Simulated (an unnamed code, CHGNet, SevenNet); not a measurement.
**Chalcopyrite AgInS2: properties by level of theory**

```csv
level (code),lattice parameter a (Å),lattice parameter c (Å)
CHGNet 0.3.0,5.899,11.610
CHGNet-r²SCAN,5.915,11.284
SevenNet-l3i5,5.933,11.497
PBEsol (unnamed code),5.802,11.338
```

Caveats: the relaxation could not lower the start's symmetry, so the cell can be a saddle point above a distorted one (CHGNet 0.3.0, CHGNet-r²SCAN, SevenNet-l3i5). The unnamed code's density-functional and Hartree–Fock values are scalar-relativistic unless marked +SOC, with PAW data made under PBE.

Static lattice: no zero-point or thermal effects.

The unnamed code is a quantum-chemistry and plane-wave program.
